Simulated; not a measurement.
Input for the program: R-CCSD(T)/aug-cc-pV(T+d)Z on CH2O (SMILES C=O). Files ending in .json are basis or fitting sets from the Basis Set Exchange.

Input:
```yaml
crystal:
  periodic: [false, false, false]
  atoms:
    - {symbol: C, position_ang: [0.26944138, -0.48795382, 0.03556036]}
    - {symbol: O, position_ang: [-0.75616649, -0.43795135, 0.66527454]}
    - {symbol: H, position_ang: [0.28103931, -0.83152299, -1.01292751]}
    - {symbol: H, position_ang: [1.23531981, -0.19306140, 0.47969354]}
basis:
  gaussian:
    orbitals: aug-cc-pV_T+d_Z.json
magnetization: {spin_polarized: false}
correlation: {method: ccsd_t, electrons: outside_noble_gas}
scf: {lower_state_search: off}
```

The head of its log:

```
Functional definition: HF
[...]
these checks for a lower state are left out or cut short: stability, starts, cluster_reference, orbital_swaps, neighbouring_geometries, increment
integrals: 0.28 GiB planned
805 factors; integrals over basis functions are off by at most 8.6e-4 eV
mean field: 0.23 GiB planned
mean field evaluation 1: about -3097.7459 eV, gradient 3.2e1 eV
mean field evaluation 2: about -3097.7462 eV, gradient 3.2e1 eV
mean field evaluation 4: about -3099.7289 eV, gradient 2.3e0 eV
mean field evaluation 8: about -3099.7556 eV, gradient 1.4e-1 eV
mean field -3099.75568341 eV, -113.9139202754 hartree, gradient 2.5e-6 eV, S^2 0.000000; 0 other end points of the search recorded, 0 dependent functions left out
2 core orbitals not correlated
reference -3099.75568341 eV, -113.9139202754 hartree; 6, 6 occupied and 130, 130 virtual orbitals, 805 factors
```

Problem. Predict the final total energy.

Solution. -114.3428 hartree (reference determinant -113.9139, T1 diagnostic 0.016).
